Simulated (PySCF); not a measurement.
Gas-phase reaction: 2 Al(OH)3 → 2 AlH3 + 3 O2

Method: PySCF energies (xtb for GFN2) plus ideal-gas RRHO corrections (1 bar). † marks an energy on the PBE0/def2-TZVP geometry and frequencies; other levels use their own. MP2 and CCSD(T) freeze the core. Open shells (unrestricted): O2 (multiplicity 3); the rest are closed-shell singlets. GFN2 has no spin-polarisation term. B3LYP is the form with VWN-RPA correlation. Al(OH)3, AlH3: computed as isolated molecules; such fragments, hydroxides, amides, oligomers or adducts are transient or little studied in the gas. MP2 isn't extrapolated to the basis-set limit. CCSD(T) isn't extrapolated to the basis-set limit.

```
level               ΔH°(298 K), kJ
------------------  --------------
B3LYP/def2-TZVP†                 …
CCSD(T)/def2-SVP†             1984
GFN2-xTB                      2700
MP2/def2-TZVPP†                  …
PBE0/def2-SVP†                1958
ωB97M-V/def2-TZVP†               …
```

Task: Fill in the missing entries.

Result: 
- B3LYP/def2-TZVP†, ΔH°(298 K), kJ: 2051
- MP2/def2-TZVPP†, ΔH°(298 K), kJ: 2288
- ωB97M-V/def2-TZVP†, ΔH°(298 K), kJ: 2137
